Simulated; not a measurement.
The input, for the program:

```yaml
crystal:
  periodic: [false, false, false]
  atoms:
    - {symbol: Ga, position_ang: [-0.013373, 0.000000, 1.338088]}
    - {symbol: As, position_ang: [0.039986, 0.000000, -1.216669]}
    - {symbol: H, position_ang: [-1.023554, -1.091450, -1.061932]}
    - {symbol: H, position_ang: [-1.023546, 1.091458, -1.061932]}
basis:
  gaussian: {orbitals: cc-pVDZ}
magnetization: {spin_polarized: false, initial_magnetization: 2}
correlation: {method: ccsdt, electrons: outside_noble_gas, diis_vectors: 12}
scf: {lower_state_search: off}
output: {forces: true}
```

```sh
$ dft run in.yaml --threads 1 --pin off --events-out ev --progress --plain --max-ram 2393MiB
```

Task: Roughly how long does this take on 1 thread of Arm Neoverse V2, shared host, and how much host memory?

Result: 81 s wall and 0.9 GiB.

```
these checks for a lower state are left out or cut short: starts, cluster_reference, orbital_swaps, neighbouring_geometries, increment
1295 factors; integrals over basis functions are off by at most 2.2e-7 eV
mean field evaluation 1: about -113157.6632 eV, gradient 7.7e0 eV
mean field evaluation 2: about -113157.6866 eV, gradient 7.7e0 eV
mean field evaluation 4: about -113158.2589 eV, gradient 8.8e-1 eV
mean field evaluation 8: about -113158.3162 eV, gradient 2.1e-1 eV
mean field evaluation 16: about -113158.3201 eV, gradient 1.5e-6 eV
mean field -113158.32014615 eV, -4158.4915639066 hartree, gradient 1.5e-6 eV, S^2 2.000000; 0 other end points of the search recorded, 0 dependent functions left out
28 core orbitals not correlated: weight in the atoms' cores, before any rotation towards them, 0.999 or more for the frozen orbitals, at most 0.001 for the correlated occupied ones
reference -113158.32014615 eV, -4158.4915639066 hartree; 6, 4 occupied and 30, 32 virtual orbitals, 1295 factors
second order -3.97115506 eV of doubles, -0.07427705 eV of singles
cycle   1  -4.64192245 eV  change   -5.9e-1 eV  update   8.1e-2
cycle   2  -5.01736925 eV  change   -3.8e-1 eV  update   4.2e-2
cycle   3  -5.10657035 eV  change   -8.9e-2 eV  update   2.2e-2
cycle   4  -5.10602325 eV  change    5.5e-4 eV  update   1.2e-2
cycle   5  -5.11421332 eV  change   -8.2e-3 eV  update   5.9e-3
cycle   6  -5.11426463 eV  change   -5.1e-5 eV  update   2.5e-3
cycle   7  -5.11383170 eV  change    4.3e-4 eV  update   9.6e-4
cycle   8  -5.11459778 eV  change   -7.7e-4 eV  update   4.8e-4
cycle   9  -5.11468271 eV  change   -8.5e-5 eV  update   2.0e-4
cycle  10  -5.11450566 eV  change    1.8e-4 eV  update   1.0e-4
cycle  11  -5.11453216 eV  change   -2.6e-5 eV  update   4.4e-5
cycle  12  -5.11455648 eV  change   -2.4e-5 eV  update   2.1e-5
cycle  13  -5.11455241 eV  change    4.1e-6 eV  update   1.0e-5
cycle  14  -5.11454588 eV  change    6.5e-6 eV  update   4.6e-6
cycle  15  -5.11454659 eV  change   -7.1e-7 eV  update   2.4e-6
cycle  16  -5.11454716 eV  change   -5.7e-7 eV  update   1.5e-6
cycle  17  -5.11454874 eV  change   -1.6e-6 eV  update   6.9e-7
cycle  18  -5.11454866 eV  change    7.9e-8 eV  update   3.5e-7
cycle  19  -5.11454841 eV  change    2.6e-7 eV  update   1.7e-7
cycle  20  -5.11454829 eV  change    1.1e-7 eV  update   8.9e-8
cycle  21  -5.11454825 eV  change    4.6e-8 eV  update   4.4e-8
the calculation of the forces begins
Total energy: -113163.43469439 eV, -4158.6795200880 hartree
Atom 0 at    -0.013373     0.000000     1.338088 Å, force     0.217657    -0.000001     0.455071 eV/Å
Atom 1 at     0.039986     0.000000    -1.216669 Å, force    -0.171462     0.000001     0.083880 eV/Å
Atom 2 at    -1.023554    -1.091450    -1.061932 Å, force    -0.023098    -0.066330    -0.269476 eV/Å
Atom 3 at    -1.023546     1.091458    -1.061932 Å, force    -0.023097     0.066330    -0.269476 eV/Å
Dipole moment:    -0.069123     0.000000    -0.181072 e Å
Checks for a lower state left out: starts, cluster_reference, orbital_swaps, neighbouring_geometries, increment
```

Forces (eV/Å):
```
Ga   0.218  0.000  0.455
As  -0.171  0.000  0.084
H   -0.023 -0.066 -0.269
H   -0.023  0.066 -0.269
```
